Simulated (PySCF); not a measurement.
A molecule has these computed properties:

| Property | Value |
|---|---|
| highest occupied level (M06-2X/def2-TZVPD, PySCF; gas phase, geometry TPSSh-D3(BJ)/def2-TZVP) | -16.39 eV |
| mean static polarisability (M06-2X/def2-TZVPD, PySCF; gas phase, geometry TPSSh-D3(BJ)/def2-TZVP) | 32.5 bohr³ |
| orbital gap (M06-2X/def2-TZVPD, PySCF; gas phase, geometry TPSSh-D3(BJ)/def2-TZVP) | 8.03 eV |
| mean static polarisability (PBE/def2-TZVPD, PySCF; gas phase, geometry PBE0-D3(BJ)/def2-TZVP) | 33.5 bohr³ |
| highest occupied level (PBE/def2-TZVPD, PySCF; gas phase, geometry PBE0-D3(BJ)/def2-TZVP) | -13.81 eV |
| orbital gap (PBE/def2-TZVPD, PySCF; gas phase, geometry PBE0-D3(BJ)/def2-TZVP) | 3.36 eV |

Task: Which substance is it?
A. CHO2+ (SMILES O=C=[OH+])
B. C3H5+ (SMILES C=[C+]C)
C. CH2O+ (formaldehyde cation, multiplicity 2)
D. C2H2BrCl (SMILES Cl/C=C\Br)

Result: B, C3H5+ (SMILES C=[C+]C). The others differ: CH2O+ (formaldehyde cation, multiplicity 2) has mean static polarisability 12.9 bohr³ (PBE/def2-TZVPD, PySCF; gas phase, geometry B3LYP-D3(BJ)/def2-TZVPD) and mean static polarisability 12.7 bohr³ (M06-2X/def2-TZVPD, PySCF; gas phase, geometry B3LYP-D3(BJ)/def2-TZVPD); C2H2BrCl (SMILES Cl/C=C\Br) has highest occupied level -6.24 eV (PBE/def2-TZVPD, PySCF; gas phase, geometry B3LYP-D3(BJ)/def2-SVP) and mean static polarisability 64.5 bohr³ (PBE/def2-TZVPD, PySCF; gas phase, geometry B3LYP-D3(BJ)/def2-SVP); CHO2+ (SMILES O=C=[OH+]) has orbital gap 8.16 eV (PBE/def2-TZVPD, PySCF) and mean static polarisability 15.3 bohr³ (PBE/def2-TZVPD, PySCF).
